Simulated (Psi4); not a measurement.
# triplet [NH4]+ at 4 levels

Aim: a comparison of 4 runs (UHF/STO-3G, UHF/3-21G, UB3LYP/6-31G*) of triplet [NH4]+. 

The results are computed with Psi4 1.11.

2 further runs of the same task are left out: 2 set aside as unsound or not needed.

## Step 1: The structure to begin with

The species is [NH4]+ (5 atoms), meant as a triplet with charge +1. SMILES of the parent species: `[NH4+]`. The coordinates come from a PBE0-D4/def2-TZVP relaxation. That shape belongs to the parent species and isn't relaxed for this state.

Bond lengths: N1–H2 1.024 Å, N1–H3 1.024 Å, N1–H4 1.024 Å, N1–H5 1.024 Å. Angles: H2–N1–H3 109.5°, H2–N1–H4 109.5°, H2–N1–H5 109.5°, H3–N1–H4 109.5°, H3–N1–H5 109.5°, H4–N1–H5 109.5°.

## Step 2: Energy and gradient at UHF/STO-3G (run 1)

input.json

```json
{
  "schema_name": "qcschema_input",
  "schema_version": 1,
  "molecule": {
    "schema_name": "qcschema_molecule",
    "schema_version": 2,
    "symbols": ["N", "H", "H", "H", "H"],
    "geometry": [1.89e-05, 1.89e-05, 0.0, 0.85666954, -0.84633274, 1.51368952, -1.83762638, 0.40852099, 0.44448248, 0.04524004, -1.19706591, -1.5186784, 0.93571679, 1.63485876, -0.4395125],
    "molecular_charge": 1,
    "molecular_multiplicity": 3,
    "fix_symmetry": "c1",
    "fix_com": true,
    "fix_orientation": true
  },
  "driver": "gradient",
  "model": {
    "method": "scf",
    "basis": "STO-3G"
  },
  "keywords": {
    "reference": "uhf",
    "puream": true,
    "e_convergence": 1e-09,
    "d_convergence": 1e-08,
    "scf_type": "pk",
    "maxiter": 100,
    "scf_properties": ["QUADRUPOLE", "MAYER_INDICES", "LOWDIN_CHARGES"]
  }
}
```

Launch:

```sh
$ psi4 --qcschema input.json -n 1 --memory 1600MB
```

stdout:

```text
[...]
  Running in c1 symmetry.
[...]
  Nuclear repulsion =   16.375270093603586
[...]
  Multiplicity = 3
[...]
  Nalpha       = 6
  Nbeta        = 4
[...]
    Number of basis functions: 9
[...]
   @UHF iter   1:   -55.07844083472239    6.49421e-02   2.47807e-02 ADIIS/DIIS
[...]
   @UHF iter  24:   -55.14011354255035   -1.42109e-13   3.59366e-09 DIIS
[...]
   @S^2 Observed:                2.005513578E+00
[...]
    Orbital Energies [Eh]
    ---------------------
    Alpha Occupied:
       1A    -15.917340     2A     -1.682475     3A     -1.138235
       4A     -1.100298     5A     -1.085061     6A     -0.260368
    Alpha Virtual:
       7A      0.124778     8A      0.199311     9A      0.226810
    Beta Occupied:
       1A    -15.872158     2A     -1.503453     3A     -1.035856
       4A     -0.983148
[...]
  @UHF Final Energy:   -55.14011354255035
   => Energetics <=
    Nuclear Repulsion Energy =             16.3752700936035858
    One-Electron Energy =                -102.4523753415407441
    Two-Electron Energy =                  30.9369917053868093
    Total Energy =                        -55.1401135425503455
  UHF NO Occupations:
  HONO-2 :    4  A 1.9980238
  HONO-1 :    5  A 1.0000000
[...]
 Multipole Moments:
 ------------------------------------------------------------------------------------
     Multipole            Electronic (a.u.)      Nuclear  (a.u.)        Total (a.u.)
 ------------------------------------------------------------------------------------
 L = 1.  Multiply by 2.5417464519 to convert [e a0] to [Debye]
 Dipole X            :         -0.2369862            0.0001323           -0.2368539
 Dipole Y            :          0.5364041            0.0001134            0.5365175
 Dipole Z            :          0.0013128           -0.0000189            0.0012939
 Magnitude           :                                                    0.5864746
 L = 2.  Multiply by 1.3450342976 to convert [e a0^2] to [Debye ang]
 Quadrupole XX       :         -8.7289272            4.9883660           -3.7405612
 Quadrupole XY       :          0.2816523           -0.0001269            0.2815253
[...]
  -Total Gradient:
     Atom            X                  Y                   Z
    ------   -----------------  -----------------  -----------------
       1        0.156736062981    -0.355134177981    -0.000843831690
       2       -0.176093880570     0.175185317718    -0.309497608134
       3        0.053816455579    -0.016198830550    -0.012529865543
       4       -0.010185193470     0.246884011448     0.310506246300
       5       -0.024273444520    -0.050736320635     0.012365059066
[...]
```

The result, in JSON:

```text
{
 "driver": "gradient",
 "model": {
  "method": "scf",
  "basis": "STO-3G"
 },
 "success": true,
 "return_result": [0.1567360629811131, -0.35513417798061525, -0.0008438316895479272, -0.17609388056991404, 0.17518531771785065, -0.3094976081335255, 0.05381645557856857, -0.01619883054996621, -0.012529865543209714, -0.010185193469635298, 0.24688401144770916, 0.3105062462997992, -0.024273444520128334, -0.05073632063498246, 0.012365059066484468],
 "properties": {
  "calcinfo_nbasis": 9,
  "calcinfo_nmo": 9,
  "calcinfo_nalpha": 6,
  "calcinfo_nbeta": 4,
  "calcinfo_natom": 5,
  "nuclear_repulsion_energy": 16.375270093603586,
  "return_energy": -55.140113542550345,
  "return_gradient": [0.1567360629811131, -0.35513417798061525, -0.0008438316895479272, -0.17609388056991404, 0.17518531771785065, -0.3094976081335255, 0.05381645557856857, -0.01619883054996621, -0.012529865543209714, -0.010185193469635298, 0.24688401144770916, 0.3105062462997992, -0.024273444520128334, -0.05073632063498246, 0.012365059066484468],
  "scf_one_electron_energy": -102.45237534154074,
  "scf_two_electron_energy": 30.93699170538681,
  "scf_dipole_moment": [-0.23685392656388735, 0.5365175243504878, 0.0012938530116847792],
  "scf_total_energy": -55.140113542550345,
  "scf_total_gradient": [0.1567360629811131, -0.35513417798061525, -0.0008438316895479272, -0.17609388056991404, 0.17518531771785065, -0.3094976081335255, 0.05381645557856857, -0.01619883054996621, -0.012529865543209714, -0.010185193469635298, 0.24688401144770916, 0.3105062462997992, -0.024273444520128334, -0.05073632063498246, 0.012365059066484468],
  "scf_iterations": 24
 }
}
```

Wall time 1.4 s (1 thread of Intel Xeon 6975P-C (Granite Rapids), shared host); peak memory 0.18 GiB.

## Step 3: Energy and gradient at UHF/3-21G (run 2)

h4n.dat

```
memory 1.6 GB

molecule geom {
  1 3
  N
  H 1 r2
  H 1 r3 2 a3
  H 1 r4 3 a4 2 d4
  H 1 r5 3 a5 2 d5

  r2 = 1.023574
  r3 = 1.023569
  a3 = 109.47147
  r4 = 1.023577
  a4 = 109.47124
  d4 = 119.99561
  r5 = 1.023572
  a5 = 109.46912
  d5 = -120.00348
  symmetry c1
}

set {
  basis 3-21G
  reference uhf
  puream true
  e_convergence 1e-09
  d_convergence 1e-08
  scf_type pk
  maxiter 100
}

e_tot, wfn = gradient('scf', return_wfn=True)
```

Launch:

```sh
$ psi4 h4n.dat h4n.out -n 1
```

h4n.out:

```text
[...]
  Running in c1 symmetry.
[...]
  Nuclear repulsion =   16.375268910229742
[...]
  Multiplicity = 3
[...]
  Nalpha       = 6
  Nbeta        = 4
[...]
    Number of basis functions: 17
[...]
   @UHF iter   1:   -55.62710614674261    6.00532e-01   1.46705e-02 ADIIS/DIIS
[...]
   @UHF iter  25:   -55.67220473315217    6.11067e-13   5.12458e-09 DIIS
[...]
   @S^2 Observed:                2.004966628E+00
[...]
    Orbital Energies [Eh]
    ---------------------
    Alpha Occupied:
       1A    -16.005606     2A     -1.736537     3A     -1.198990
       4A     -1.138246     5A     -1.122482     6A     -0.395408
    Alpha Virtual:
       7A     -0.085580     8A     -0.041145     9A     -0.023488
      10A      0.696149    11A      0.725082    12A      0.754511
      13A      0.905874    14A      1.028711    15A      1.070269
      16A      1.074838    17A      2.209700
    Beta Occupied:
[...]
  @UHF Final Energy:   -55.67220473315217
   => Energetics <=
    Nuclear Repulsion Energy =             16.3752689102297424
    One-Electron Energy =                -102.8269306393463722
    Two-Electron Energy =                  30.7794569959644662
    Total Energy =                        -55.6722047331521708
  UHF NO Occupations:
  HONO-2 :    4  A 1.9983821
  HONO-1 :    5  A 1.0000000
[...]
 Multipole Moments:
 ------------------------------------------------------------------------------------
     Multipole            Electronic (a.u.)      Nuclear  (a.u.)        Total (a.u.)
 ------------------------------------------------------------------------------------
 L = 1.  Multiply by 2.5417464519 to convert [e a0] to [Debye]
 Dipole X            :          0.3443248           -0.0000433            0.3442815
 Dipole Y            :          0.1987768            0.0000188            0.1987955
 Dipole Z            :         -0.2812178           -0.0000027           -0.2812205
 Magnitude           :                                                    0.4869644
[...]
  -Total Gradient:
     Atom            X                  Y                   Z
    ------   -----------------  -----------------  -----------------
       1       -0.193865259863    -0.111923323384     0.158324335911
       2        0.041762651374     0.024108154709    -0.204967404661
       3       -0.000824500563    -0.032247225494     0.011899997182
       4        0.181261634757     0.104649098236     0.022836634348
       5       -0.028334525705     0.015413295933     0.011906437221
[...]
```

It took 2 s on 1 thread of Intel Xeon 6975P-C (Granite Rapids), shared host; peak memory 0.18 GiB.

Run 3 isn't shown in full; the table further down has it.

## Step 4: Energy and gradient at UB3LYP/6-31G(d) (Cartesian functions) (run 4)

calc.in

```
memory 1600 MB

molecule {
  1 3
  N      0.000010     0.000010     0.000000
  H      0.453330    -0.447860     0.801010
  H     -0.972430     0.216180     0.235210
  H      0.023940    -0.633460    -0.803650
  H      0.495160     0.865130    -0.232580
  symmetry c1
}

set basis 6-31G*
set reference uks
set puream false
set e_convergence 1e-09
set d_convergence 1e-08
set scf_type pk
set dft_radial_points 99
set dft_spherical_points 590
set maxiter 100

e, wfn = gradient("b3lyp", return_wfn=True)
oeprop(wfn, "MULLIKEN_CHARGES", "LOWDIN_CHARGES", "QUADRUPOLE")
```

Launch:

```sh
$ psi4 -n 1 calc.in calc.out
```

calc.out, shortened:

```text
[...]
  Running in c1 symmetry.
[...]
  Nuclear repulsion =   16.375270078084789
[...]
  Multiplicity = 3
[...]
  Nalpha       = 6
  Nbeta        = 4
[...]
    Number of basis functions: 23
[...]
   @UKS iter   1:   -56.32518278546689    6.22903e-01   9.61513e-03 DIIS/ADIIS
[...]
   @UKS iter  29:   -56.34940246284263    1.00897e-12   5.29405e-09 DIIS
[...]
   @S^2 Observed:                2.002388822E+00
[...]
  @UKS Final Energy:   -56.34940246284263
   => Energetics <=
    Nuclear Repulsion Energy =             16.3752700780847888
    One-Electron Energy =                -103.2910438843731811
    Two-Electron Energy =                  37.0446626821521008
    DFT Exchange-Correlation Energy =      -6.4782913387063248
    Empirical Dispersion Energy =           0.0000000000000000
    VV10 Nonlocal Energy =                  0.0000000000000000
    Total Energy =                        -56.3494024628426260
[...]
  -Total Gradient:
     Atom            X                  Y                   Z
    ------   -----------------  -----------------  -----------------
       1        0.092276881564    -0.209032042770    -0.000456688331
       2       -0.090720301489     0.119652719732    -0.118779510642
       3        0.046586913104    -0.013919629269    -0.010899987238
       4       -0.027049183574     0.147145914636     0.119386806392
       5       -0.021094289680    -0.043847018740     0.010749394021
[...]
 Multipole Moments:
 ------------------------------------------------------------------------------------
     Multipole            Electronic (a.u.)      Nuclear  (a.u.)        Total (a.u.)
 ------------------------------------------------------------------------------------
 L = 1.  Multiply by 2.5417464519 to convert [e a0] to [Debye]
 Dipole X            :         -0.0975245           -0.0000291           -0.0975536
 Dipole Y            :          0.2209250           -0.0000364            0.2208886
 Dipole Z            :          0.0004525           -0.0000073            0.0004452
 Magnitude           :                                                    0.2414719
 L = 2.  Multiply by 1.3450342976 to convert [e a0^2] to [Debye ang]
 Quadrupole XX       :         -9.9930102            4.9883660           -5.0046442
 Quadrupole XY       :          0.2232173           -0.0001270            0.2230903
[...]
  Mulliken Charges: (a.u.)
   Center  Symbol    Alpha    Beta     Spin     Total
[...]
```

It took 15 s on 1 thread of Intel Xeon 6975P-C (Granite Rapids), shared host; peak memory 0.42 GiB.

## Step 5: The series

| run | level | integration grid | Cartesian functions | energy (Eh) | HOMO energy (eV) | ⟨S²⟩ | largest force (eV/Å) | wall time |
| --- | --- | --- | --- | --- | --- | --- | --- | --- |
| 1 | UHF/STO-3G | – | no | -55.140114 | -7.08 | 2.006 | 20.407 | 1.4 s |
| 2 | UHF/3-21G | – | no | -55.672205 | -10.76 | 2.005 | 14.099 | 2 s |
| 3 | UB3LYP/6-31G* (spherical functions) | 99 radial × 590 angular | no | -56.347734 | -9.23 | 2.002 | 11.759 | 14 s |
| 4 | UB3LYP/6-31G* (Cartesian functions) | 99 radial × 590 angular | yes | -56.349402 | -9.25 | 2.002 | 11.750 | 15 s |

## Step 6: Outcome

```
                                 quantity         value
                      run 4: total energy  -56.34940 Eh
run 4: HOMO energy (highest over α and β)      -9.25 eV
                              run 4: ⟨S²⟩         2.002
          run 4: largest force on an atom   11.750 eV/Å
```

In run 1 the basis is minimal, so the values are rough. All runs together took 32 s, the longest 15 s.
